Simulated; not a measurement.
A nudged elastic band was laid between two geometries of C2H4ClN (8 atoms, charge 0, multiplicity 1).

The calculation used RKS PBE-D4/def2-SVP.

```yaml
movable_images: 9
climbing_image: from the first iteration
spring: 5.0 eV/Å²
optimiser: fire
start_path: through a guess of the saddle point
force_threshold: 0.05 eV/Å
iteration_limit: 60
end_points: relaxed
```

Initial state:

```xyz
8
Properties=species:S:1:pos:R:3
N -0.672 1.539 -0.221
C 0.075 0.704 0.385
C 0.322 -0.757 0.070
Cl -0.590 -1.334 -1.363
H -1.127 1.054 -1.022
H 0.646 1.052 1.277
H 0.035 -1.388 0.937
H 1.403 -0.928 -0.119
```

Final state:

```xyz
8
Properties=species:S:1:pos:R:3
N -0.759 1.539 0.211
C 0.216 0.742 -0.007
C 0.190 -0.766 0.035
Cl 0.897 -1.457 -1.477
H -1.625 0.998 0.405
H 1.211 1.181 -0.244
H -0.844 -1.151 0.142
H 0.806 -1.143 0.878
```

**Question.** What changes between the two ends?

**Answer.** No bond is made or broken. The dihedral N1–C2–C3–Cl4 goes from 0 to 129°.

**Question.** Give the energies along the band, and the barrier.

**Answer.** The run converged. The highest image is number 6 of 0 to 10, 4.4 kcal/mol above the first end and 1.8 kcal/mol above the last; the last end lies 2.6 kcal/mol above the first. Another band between the same ends (9 images) ends at a top of the same energy, where a vibrational analysis finds 1 clearly imaginary mode.

| image | path coordinate (Å) | energy (kcal/mol) | dihedral N1–C2–C3–Cl4 (°) |
| --- | --- | --- | --- |
| 0 | 0.00 | 0.0 | 0 |
| 1 | 0.32 | 0.3 | 12 |
| 2 | 0.65 | 1.2 | 25 |
| 3 | 0.98 | 2.4 | 37 |
| 4 | 1.31 | 3.5 | 49 |
| 5 | 1.64 | 4.3 | 61 |
| 6 | 1.98 | 4.4 | 74 |
| 7 | 2.34 | 4.0 | 87 |
| 8 | 2.71 | 3.4 | 101 |
| 9 | 3.07 | 2.9 | 115 |
| 10 | 3.44 | 2.6 | 129 |

**Question.** What is the geometry of the highest image?

**Answer.** 
```xyz
8
Properties=species:S:1:pos:R:3
N -0.797 1.495 0.005
C 0.217 0.745 0.204
C 0.274 -0.765 0.082
Cl 0.246 -1.278 -1.653
H -1.616 0.920 -0.278
H 1.173 1.237 0.490
H -0.604 -1.236 0.567
H 1.198 -1.175 0.528
```

Time of the run: 9.7 min on 1 thread of Intel(R) Xeon(R) Processor @ 2.70GHz, on a shared host, peak memory 0.12 GiB.
